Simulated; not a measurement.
Results of rVV10 (plane waves, PAW) for zinc-blende CuBr.

Run with plane-wave cutoff 520 eV, 10×10×10 k mesh, Fermi–Dirac smearing 0.01 eV, no spin polarisation, scalar-relativistic PAW data made under PBE.

On both sides of the equilibrium volume: at 23.055 Å³/atom the pressure is 0.98 GPa and the direct gap at Γ 0.228 eV; at 23.996 Å³/atom they are -0.88 GPa and 0.161 eV. The fitted bulk modulus is 46.4 GPa.

Task: Work out the volume deformation potential of this gap and its pressure coefficient, in two ways.

Result: a_V = dE_g/d ln V = (0.161 − 0.228)/ln(23.996/23.055) = -1.67 eV. Since dP = −B d ln V, dE_g/dP = −a_V/B = 36 meV/GPa. Straight from the pressures: (0.228 − 0.161)/(0.98 − (-0.88)) = 36 meV/GPa. At this level and over this range the gap at Γ widens under pressure.

Spin–orbit coupling is not included.

The program is a code for electronic structure.
